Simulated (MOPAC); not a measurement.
# C2H4Si (ethynylsilane): a chain of runs

We compute a geometry optimisation (singlet C2H4Si, PM6), then a structure relaxation (singlet C2H4Si, PM6), then a calculation of the kind “saddle” (singlet C2H4Si, PM6), then a saddle-point search (singlet C2H4Si, PM6), then the harmonic vibrations (singlet C2H4Si, PM6), then a reaction path (singlet C2H4Si, PM6) of C2H4Si. 

The calculation is run with MOPAC 23.2.5.

10 further runs of the same task are left out: 2 that didn't finish, 8 set aside as unsound or not needed.

## 1. The structure to begin with

C2H4Si has 7 atoms, charge 0, and is taken as a singlet. SMILES: `C#C[SiH3]`. The shape is that of a PBE0-D4/def2-TZVP optimisation. The run starts from this shape.

Bond lengths: C1–C2 1.206 Å, C2–Si3 1.823 Å, C1–H4 1.066 Å, Si3–H5 1.483 Å, Si3–H6 1.483 Å, Si3–H7 1.483 Å. Angles: C1–C2–Si3 180.0°, C2–C1–H4 180.0°, C2–Si3–H5 109.3°, C2–Si3–H6 109.3°, C2–Si3–H7 109.3°, H5–Si3–H6 109.6°, H5–Si3–H7 109.6°, H6–Si3–H7 109.6°.

## 2. A structure relaxation at PM6 (run 1)

Input file job.mop:

```
PM6 CYCLES=200 GNORM=0.2 AUX(PRECISION=9) THREADS=1
C2H4Si charge 0

C     -0.580700 +1    -1.871400 +1     0.172200 +1
C     -0.218500 +1    -0.726500 +1     0.062400 +1
Si     0.329800 +1     1.004300 +1    -0.103800 +1
H     -0.901000 +1    -2.883500 +1     0.269300 +1
H     -0.094500 +1     1.528300 +1    -1.425000 +1
H     -0.281700 +1     1.818100 +1     0.974900 +1
H      1.807900 +1     1.062900 +1     0.004400 +1
```

Command:

```
$ mopac job.mop
```

job.out:

```text
MOPAC v23.2.5
PM6 CALCULATION RESULTS
[...]
 *  GNORM      - EXIT WHEN GRADIENT NORM DROPS BELOW 0.200
[...]
           Empirical Formula: C2 H4 Si  =     7 atoms
      MOLECULAR POINT GROUP   :   C3v
[...]
 CYCLE:     1 TIME:   0.004 TIME LEFT:  2.00D  GRAD.:    32.537 HEAT:  46.50953
[...]
 CYCLE:    15 TIME:   0.000 TIME LEFT:  2.00D  GRAD.:     0.174 HEAT:  46.11041
[...]
     SCF FIELD WAS ACHIEVED
[...]
          FINAL HEAT OF FORMATION =         46.11041 KCAL/MOL =     192.92594 KJ/MOL
          COSMO AREA              =        109.75 SQUARE ANGSTROMS
          COSMO VOLUME            =         95.67 CUBIC ANGSTROMS
          GRADIENT NORM           =          0.17418          =       0.06583 PER ATOM
          IONIZATION POTENTIAL    =         10.674852 EV
          HOMO LUMO ENERGIES (EV) =        -10.675  0.358
          NO. OF FILLED LEVELS    =          8
          MOLECULAR WEIGHT        =         56.1391         POINT GROUP:  C3v
[...]
              NET ATOMIC CHARGES AND DIPOLE CONTRIBUTIONS
  ATOM NO.   TYPE          CHARGE      No. of ELECS.   s-Pop       p-Pop       d-Pop
    1          C          -0.119096        4.1191     1.18751     2.93158
    2          C          -0.303989        4.3040     1.22909     3.07490
    3         Si           0.257237        3.7428     1.19378     1.96323     0.58575
    4          H           0.178870        0.8211     0.82113
    5          H          -0.004338        1.0043     1.00434
    6          H          -0.004335        1.0043     1.00433
    7          H          -0.004348        1.0043     1.00435
 DIPOLE           X         Y         Z       TOTAL
 POINT-CHG.     0.253     0.791    -0.076     0.834
 HYBRID        -0.421    -1.327     0.127     1.398
 SUM           -0.167    -0.536     0.052     0.564
[...]
 * JOB ENDED NORMALLY *
[...]
```

It took 0.06 s on 1 thread of Arm Neoverse V2, shared host.

Steps, from the record of the run:

```tsv
step	energy from the first frame kept (eV)	largest force (eV/Å)
0	0.0000	1.0675
1	-0.0078	0.1854
2	-0.0093	0.1428
3	-0.0109	0.1515
4	-0.0146	0.6132
5	-0.0160	0.2551
6	-0.0167	0.0881
7	-0.0168	0.1478
8	-0.0171	0.0726
9	-0.0172	0.0151
10	-0.0173	0.0161
11	-0.0173	0.0072
12	-0.0173	0.0053
13	-0.0173	0.0066
14	-0.0173	0.0041
```

After the run. Bond lengths: C1–C2 1.289 Å, C2–Si3 1.805 Å, C1–H4 1.028 Å, Si3–H5 1.480 Å, Si3–H6 1.480 Å, Si3–H7 1.480 Å. Angles: C1–C2–Si3 179.9°, C2–C1–H4 180.0°, C2–Si3–H5 109.4°, C2–Si3–H6 109.4°, C2–Si3–H7 109.3°, H5–Si3–H6 109.6°, H5–Si3–H7 109.6°, H6–Si3–H7 109.6°.

## 3. Base: a geometry optimisation at PM6 (run 2)

Input file mol.mop:

```
PM6 GNORM=0.2 CYCLES=200 AUX(PRECISION=9) THREADS=1
C2H4Si

C     -0.580700 +1    -1.871400 +1     0.172200 +1
C     -0.218500 +1    -0.726500 +1     0.062400 +1
Si     0.329800 +1     1.004300 +1    -0.103800 +1
H     -0.901000 +1    -2.883500 +1     0.269300 +1
H     -0.746552 +1    -1.135540 +1    -0.756214 +1
H     -0.281700 +1     1.818100 +1     0.974900 +1
H      1.807900 +1     1.062900 +1     0.004400 +1
```

Command:

```
$ mopac mol.mop
```

mol.out:

```text
MOPAC v23.2.5
PM6 CALCULATION RESULTS
[...]
 *  GNORM      - EXIT WHEN GRADIENT NORM DROPS BELOW 0.200
[...]
           Empirical Formula: C2 H4 Si  =     7 atoms
      MOLECULAR POINT GROUP   :   Cs
[...]
 CYCLE:     1 TIME:   0.004 TIME LEFT:  2.00D  GRAD.:   408.113 HEAT:  196.3333
[...]
 CYCLE:    35 TIME:   0.004 TIME LEFT:  2.00D  GRAD.:     0.092 HEAT:  75.44214
[...]
     SCF FIELD WAS ACHIEVED
[...]
          FINAL HEAT OF FORMATION =         75.44214 KCAL/MOL =     315.64992 KJ/MOL
          COSMO AREA              =        109.05 SQUARE ANGSTROMS
          COSMO VOLUME            =         94.76 CUBIC ANGSTROMS
          GRADIENT NORM           =          0.09221          =       0.03485 PER ATOM
          IONIZATION POTENTIAL    =          7.749998 EV
          HOMO LUMO ENERGIES (EV) =         -7.750 -0.387
          NO. OF FILLED LEVELS    =          8
          MOLECULAR WEIGHT        =         56.1391         POINT GROUP:  C2v
[...]
              NET ATOMIC CHARGES AND DIPOLE CONTRIBUTIONS
  ATOM NO.   TYPE          CHARGE      No. of ELECS.   s-Pop       p-Pop       d-Pop
    1          C          -0.141450        4.1414     1.11822     3.02323
    2          C          -0.428983        4.4290     1.14471     3.28428
    3         Si           0.306511        3.6935     1.18423     1.96882     0.54044
    4          H           0.124295        0.8757     0.87571
    5          H           0.124269        0.8757     0.87573
    6          H           0.007675        0.9923     0.99232
    7          H           0.007682        0.9923     0.99232
 DIPOLE           X         Y         Z       TOTAL
 POINT-CHG.     0.458     1.153     0.113     1.246
 HYBRID         0.112     0.282     0.028     0.305
 SUM            0.571     1.435     0.141     1.551
[...]
 * JOB ENDED NORMALLY *
[...]
```

Wall time 0.12 s (1 thread of Arm Neoverse V2, shared host).

Step by step:

```tsv
step	energy from the first frame kept (eV)	largest force (eV/Å)
0	0.0000	11.1023
2	-2.2144	6.4189
4	-3.5378	4.9901
6	-4.3319	6.0518
8	-4.7232	9.7444
10	-5.0669	1.0703
12	-5.1873	1.6615
14	-5.2115	1.7909
16	-5.2203	0.1533
18	-5.2309	0.3483
20	-5.2371	0.2230
22	-5.2395	0.1135
24	-5.2409	0.0911
26	-5.2419	0.1128
28	-5.2422	0.0412
30	-5.2423	0.0161
32	-5.2423	0.0214
34	-5.2423	0.0023
```

After the run. Bond lengths: C1–C2 1.323 Å, C2–Si3 1.667 Å, C1–H4 1.085 Å, C1–H5 1.085 Å, Si3–H6 1.468 Å, Si3–H7 1.468 Å. Angles: C1–C2–Si3 179.9°, C2–C1–H4 123.2°, C2–C1–H5 123.2°, C2–Si3–H6 122.4°, C2–Si3–H7 122.3°, H4–C1–H5 113.7°, H6–Si3–H7 115.3°.

## 4. A calculation of the kind “saddle” at PM6 (run 3)

Input file c2h4si.mop:

```
SADDLE BAR=0.05 XYZ PM6 THREADS=1 AUX(PRECISION=6)


C     -0.596579    -1.922239     0.177214
C     -0.210369    -0.698230     0.059458
Si     0.333302     1.015556    -0.104933
H     -0.904229    -2.898854     0.271072
H     -0.089058     1.540343    -1.423173
H     -0.276179     1.829029     0.971414
H      1.808425     1.073771     0.003117

C     -0.674979    -1.825344    -0.105797
C     -0.191130    -0.600450     0.016969
Si     0.420161     0.943137     0.170226
H     -0.623706    -2.566060     0.685200
H     -1.160099    -2.184080    -1.007355
H     -0.385616     2.060464     0.677888
H      1.802051     1.280375    -0.193370
```

Command:

```
$ mopac c2h4si.mop
```

c2h4si.out:

```text
MOPAC v23.2.5
PM6 CALCULATION RESULTS
[...]
           Empirical Formula: C2 H4 Si  =     7 atoms
      MOLECULAR POINT GROUP   :   C3v
[...]
 GRADIENT NORM       0.093732
[...]
 GRADIENT NORM       5.157398
[...]
 GRADIENT NORM      81.349315
[...]
     SCF FIELD WAS ACHIEVED
[...]
          FINAL HEAT OF FORMATION =        146.40971 KCAL/MOL =     612.57824 KJ/MOL
          COSMO AREA              =        107.62 SQUARE ANGSTROMS
          COSMO VOLUME            =         96.06 CUBIC ANGSTROMS
          GRADIENT NORM           =         10.94416          =       4.13650 PER ATOM
          IONIZATION POTENTIAL    =          7.460317 EV
          HOMO LUMO ENERGIES (EV) =         -7.460 -1.504
          NO. OF FILLED LEVELS    =          8
          MOLECULAR WEIGHT        =         56.1391         POINT GROUP:  Cs
[...]
              NET ATOMIC CHARGES AND DIPOLE CONTRIBUTIONS
  ATOM NO.   TYPE          CHARGE      No. of ELECS.   s-Pop       p-Pop       d-Pop
    1          C          -0.539700        4.5397     1.17956     3.36014
    2          C           0.181871        3.8181     1.38408     2.43404
    3         Si          -0.241437        4.2414     1.51112     2.41279     0.31753
    4          H           0.218524        0.7815     0.78148
    5          H           0.394721        0.6053     0.60528
    6          H          -0.006855        1.0069     1.00686
    7          H          -0.007123        1.0071     1.00712
 DIPOLE           X         Y         Z       TOTAL
 POINT-CHG.    -0.972    -1.902    -0.931     2.330
 HYBRID         0.624     0.643     1.006     1.348
 SUM           -0.348    -1.259     0.076     1.309
[...]
 * JOB ENDED NORMALLY *
[...]
```

Wall time 0.68 s (1 thread of Arm Neoverse V2, shared host).

## 5. Base: a saddle-point search at PM6 (run 4)

Input file run.mop:

```
PM6 CYCLES=150 GNORM=0.1 TS AUX(PRECISION=6) THREADS=1
C2H4Si ts

C     -0.492758 +1    -1.882959 +1     0.259596 +1
C      0.034894 +1    -0.774652 +1     0.732646 +1
Si     0.161589 +1     0.725473 +1    -0.342855 +1
H     -0.795681 +1    -2.878256 +1     0.343046 +1
H     -0.644788 +1    -1.131919 +1    -0.879752 +1
H     -0.592114 +1     1.877237 +1     0.239739 +1
H      1.594256 +1     1.070021 +1    -0.598303 +1
```

Command:

```
$ mopac run.mop
```

run.out:

```text
MOPAC v23.2.5
PM6 CALCULATION RESULTS
[...]
 *  GNORM      - EXIT WHEN GRADIENT NORM DROPS BELOW 0.100
[...]
           Empirical Formula: C2 H4 Si  =     7 atoms
      MOLECULAR POINT GROUP   :   Cs
[...]
 CYCLE:     1 TIME:   0.043 TIME LEFT:  2.00D  GRAD.:    77.262 HEAT:  146.8119
[...]
 CYCLE:    61 TIME:   0.000 TIME LEFT:  2.00D  GRAD.:     0.073 HEAT:  143.9926
[...]
     SCF FIELD WAS ACHIEVED
[...]
          FINAL HEAT OF FORMATION =        143.99262 KCAL/MOL =     602.46511 KJ/MOL
          COSMO AREA              =        109.52 SQUARE ANGSTROMS
          COSMO VOLUME            =         97.17 CUBIC ANGSTROMS
          GRADIENT NORM           =          0.07299          =       0.02759 PER ATOM
          IONIZATION POTENTIAL    =          7.504979 EV
          HOMO LUMO ENERGIES (EV) =         -7.505 -0.851
          NO. OF FILLED LEVELS    =          8
          MOLECULAR WEIGHT        =         56.1391         POINT GROUP:  Cs
[...]
              NET ATOMIC CHARGES AND DIPOLE CONTRIBUTIONS
  ATOM NO.   TYPE          CHARGE      No. of ELECS.   s-Pop       p-Pop       d-Pop
    1          C          -0.421719        4.4217     1.18529     3.23643
    2          C           0.067913        3.9321     1.35417     2.57791
    3         Si          -0.293019        4.2930     1.52535     2.46486     0.30281
    4          H           0.222639        0.7774     0.77736
    5          H           0.399927        0.6001     0.60007
    6          H           0.012129        0.9879     0.98787
    7          H           0.012130        0.9879     0.98787
 DIPOLE           X         Y         Z       TOTAL
 POINT-CHG.    -1.272    -2.522    -1.102     3.032
 HYBRID         0.481     0.329     0.998     1.155
 SUM           -0.790    -2.194    -0.104     2.334
[...]
 * JOB ENDED NORMALLY *
[...]
```

It took 0.24 s on 1 thread of Arm Neoverse V2, shared host.

The path in brief:

```tsv
step	energy from the first frame kept (eV)	largest force (eV/Å)
0	0.0000	2.6447
3	-0.1019	0.4663
6	-0.1170	1.2770
9	-0.1217	0.3046
12	-0.1219	0.2290
15	-0.1222	0.0189
18	-0.1222	0.0386
21	-0.1221	0.1204
24	-0.1220	0.0163
27	-0.1221	0.0746
30	-0.1222	0.0283
33	-0.1222	0.1987
36	-0.1222	0.0566
39	-0.1222	0.0143
42	-0.1222	0.1365
45	-0.1223	0.0120
48	-0.1223	0.0535
51	-0.1231	0.1979
54	-0.1222	0.0778
57	-0.1223	0.0079
60	-0.1223	0.0016
```

After the run. Bond lengths: C1–C2 1.309 Å, C2–Si3 1.874 Å, C1–H4 1.036 Å, Si3–H6 1.514 Å, Si3–H7 1.514 Å. Angles: C1–C2–Si3 141.4°, C2–C1–H4 166.5°, C2–Si3–H6 106.1°, C2–Si3–H7 106.1°, H6–Si3–H7 108.9°. A long bond or contact: C1–H5 1.511 Å.

## 6. Base: the harmonic vibrations at PM6 (run 5)

Input file job.mop:

```
PM6 SINGLET THERMO FORCE AUX(PRECISION=6) T=10M THREADS=1
PM6 frequencies

C     -0.497605 1    -2.003033 1     0.382648 1
C     -0.027551 1    -0.790538 1     0.530134 1
Si     0.180632 1     0.822801 1    -0.401207 1
H     -0.793649 1    -2.989882 1     0.495270 1
H     -0.642207 1    -1.114502 1    -0.830314 1
H     -0.535344 1     1.875549 1     0.417765 1
H      1.664646 1     1.121489 1    -0.395664 1
```

Command:

```
$ mopac job.mop
```

job.out:

```text
MOPAC v23.2.5
PM6 CALCULATION RESULTS
[...]
           Empirical Formula: C2 H4 Si  =     7 atoms
      MOLECULAR POINT GROUP   :   Cs
[...]
 DIPOLE           X         Y         Z       TOTAL
 POINT-CHG.    -2.918     0.825    -0.000     3.032
 HYBRID         0.590    -0.993     0.000     1.155
 SUM           -2.328    -0.169     0.000     2.334
          GRADIENT NORM =   0.10472
[...]
         ENERGY IS NOT MEANINGFULL. ZERO POINT ENERGY PRINTED
[...]
 FREQUENCY         -1923.17         C 1 -- H 5         -52.3% (-96.0%)     77.5%
[...]
 FREQUENCY           208.50         C 1 -- H 5         +25.9% (363.5%)     99.0%
[...]
 FREQUENCY          2012.59         Si3 -- H 7         +49.9% ( 71.0%)     98.1%
[...]
 FREQUENCY          2056.13         Si3 -- H 6         +49.9% ( 70.4%)     98.2%
[...]
 FREQUENCY          2728.29         C 1 -- H 4         +85.3% ( 97.0%)     99.9%
[...]
 FREQUENCY          3908.18         C 1 -- C 2         +48.2% ( 97.9%)    100.0%
[...]
           FORCE CONSTANT IN CARTESIAN COORDINATES (Millidynes/A)
    ATOM   CHEMICAL       X               Y               Z
   NUMBER   SYMBOL  FORCE CONSTANT  FORCE CONSTANT  FORCE CONSTANT
      1       C       56.228382        0.086103        1.044956
      2       C       52.907450        1.451443        0.489057
      3      Si        3.652989        1.446958        3.357848
      4       H        4.124212        0.537909        0.316618
      5       H       -1.167287        1.004775        0.081953
      6       H        0.841615        0.237837        1.673403
      7       H        0.840006        0.236246        1.676603
[...]
 * JOB ENDED NORMALLY *
[...]
```

Wall time 0.12 s (1 thread of Arm Neoverse V2, shared host).

## 7. Base: the intrinsic reaction coordinate at PM6 (path step 0.1 angstrom) (run 6)

Input file calc.mop:

```
PM6 CYCLES=60 IRC=1* X-PRIORITY=0.1 AUX(PRECISION=6) T=10M THREADS=1


C     -0.497605 1    -2.003033 1     0.382648 1
C     -0.027551 1    -0.790538 1     0.530134 1
Si     0.180632 1     0.822801 1    -0.401207 1
H     -0.793649 1    -2.989882 1     0.495270 1
H     -0.642207 1    -1.114502 1    -0.830314 1
H     -0.535344 1     1.875549 1     0.417765 1
H      1.664646 1     1.121489 1    -0.395664 1
```

Command:

```
$ mopac calc.mop
```

calc.out:

```text
MOPAC v23.2.5
PM6 CALCULATION RESULTS
[...]
          CARTESIAN COORDINATES
    NO.       ATOM           X           Y           Z
     1         C         -0.4976     -2.0030      0.3826
     2         C         -0.0276     -0.7905      0.5301
     3        Si          0.1806      0.8228     -0.4012
     4         H         -0.7936     -2.9899      0.4953
     5         H         -0.6422     -1.1145     -0.8303
     6         H         -0.5353      1.8755      0.4178
     7         H          1.6646      1.1215     -0.3957
           Empirical Formula: C2 H4 Si  =     7 atoms
      MOLECULAR POINT GROUP   :   Cs
[...]
 DIPOLE           X         Y         Z       TOTAL
 POINT-CHG.    -2.917     0.825    -0.000     3.032
 HYBRID         0.591    -0.992     0.000     1.155
 SUM           -2.326    -0.167     0.000     2.332
          GRADIENT NORM =   0.25607
[...]
     POINT   POTENTIAL  +  ENERGY LOST   =   TOTAL      ERROR    REF%   MOVEMENT
       1     143.99262      0.00000        143.99262   0.00000     1   %  0.0000
[...]
     POINT   POTENTIAL  +  ENERGY LOST   =   TOTAL      ERROR    REF%   MOVEMENT
       1     143.99266      0.00000        143.99266   0.00000     1   %  0.0000
[...]
 * JOB ENDED NORMALLY *
[...]
```

It took 2.5 s on 1 thread of Arm Neoverse V2, shared host.

The path in brief:

```tsv
step	energy from the first frame kept (eV)
0	0.0000
4	0.0119
8	0.0405
12	0.0856
16	0.1447
20	0.2110
24	0.3312
28	0.6510
32	1.2145
36	2.0654
40	3.1555
44	4.0821
48	4.0793
52	3.2971
56	2.6688
60	2.2649
64	1.9964
68	1.8072
72	1.6647
76	1.5491
80	1.4503
84	1.3685
88	1.3074
92	1.2742
93	1.2716
```

## 8. Results

```
                                quantity                   value
               run 1, PM6: dipole moment                  0.56 D
                 run 1, PM6: HOMO energy               -10.68 eV
                 run 1, PM6: LUMO energy                 0.36 eV
               run 1, PM6: HOMO–LUMO gap                11.03 eV
           run 1, PM6: heat of formation           46.1 kcal/mol
              base, run 2: dipole moment                  1.55 D
                base, run 2: HOMO energy                -7.75 eV
                base, run 2: LUMO energy                -0.39 eV
              base, run 2: HOMO–LUMO gap                 7.36 eV
          base, run 2: heat of formation           75.4 kcal/mol
               run 3, PM6: dipole moment                  1.31 D
                 run 3, PM6: HOMO energy                -7.46 eV
                 run 3, PM6: LUMO energy                -1.50 eV
               run 3, PM6: HOMO–LUMO gap                 5.96 eV
           run 3, PM6: heat of formation          146.4 kcal/mol
              base, run 4: dipole moment                  2.33 D
                base, run 4: HOMO energy                -7.50 eV
                base, run 4: LUMO energy                -0.85 eV
              base, run 4: HOMO–LUMO gap                 6.65 eV
          base, run 4: heat of formation          144.0 kcal/mol
          base, run 5: heat of formation          144.0 kcal/mol
 base, run 5: lowest harmonic wavenumber  1923i cm⁻¹ (imaginary)
base, run 5: highest harmonic wavenumber               3908 cm⁻¹
          base, run 6: heat of formation          144.0 kcal/mol
```

The optimisation (run 1, PM6) took 14 steps and changed the energy by -0.017 eV. The optimisation (base, run 2) took 34 steps and changed the energy by -5.242 eV. Bonds broke or formed on the way. 1 mode is imaginary (lowest 1923i cm⁻¹): a first-order saddle point.
